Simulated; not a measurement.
The first iterations of a band of C$_{3}$H$_{5}$ClO (10 atoms, charge 0, multiplicity 1).

Theory: RKS PBE-D4/STO-3G.

* movable images: 5
* climbing image: yes
* spring: 5.0 eV/Å²
* optimiser: quadratic models (default)
* start path: through a guess of the saddle point
* force threshold: 0.03 eV/Å
* iteration limit: 60
* end points: relaxed

Image 0:

```xyz
10
Properties=species:S:1:pos:R:3
C -0.414 -0.379 1.285
C 0.201 -0.268 0.076
O 1.047 -1.233 -0.522
C 0.054 0.963 -0.822
Cl -1.163 0.659 -2.202
H -1.059 0.425 1.663
H -0.293 -1.270 1.918
H 1.024 -2.003 0.171
H -0.330 1.832 -0.247
H 1.015 1.222 -1.318
```

Image 6:

```xyz
10
Properties=species:S:1:pos:R:3
C -0.462 -0.014 1.048
C 0.339 -0.151 -0.255
O 1.512 -0.962 -0.248
C 0.007 0.451 -1.435
Cl -1.445 1.501 -1.599
H -1.321 0.660 0.879
H -0.844 -1.001 1.382
H 1.537 -1.287 0.736
H 0.170 0.408 1.856
H 0.591 0.344 -2.363
```

| iteration | highest image above the first end (eV) | largest band force component (eV/Å) |
| --- | --- | --- |
| 1 | 9.193 | 16.635 |
| 2 | 5.837 | 6.482 |
| 3 | 5.017 | 3.039 |
| 4 | 5.255 | 1.309 |
| 5 | 5.033 | 1.355 |
| 6 | 4.569 | 2.144 |
| 7 | 4.261 | 1.802 |
| 8 | 4.097 | 1.413 |
| 9 | 3.699 | 1.022 |

**Question.** Does the band converge within its limit, and where does its top end?

**Answer.** The forces met the threshold. It ended after 29 iterations with the highest image 4.659 eV above the first end. Neighbouring images differ by up to 4.2 eV, so the band resolves the path poorly. A vibrational analysis at the climbing image gives one clearly imaginary mode, 3572i cm⁻¹: a first-order saddle point. Another band between the same ends, with other settings, climbed to 3.16 eV only, so this may not be the lowest route. The orbitals stay closed-shell, which can raise the energy where a bond breaks towards radicals; this wasn't checked here. Limits of this set-up: minimal basis.

Run time: 5.7 min on 1 thread of Intel(R) Xeon(R) Platinum 8259CL CPU @ 2.50GHz (Skylake/Cascade Lake), with other jobs on the host, peak memory 0.11 GiB.
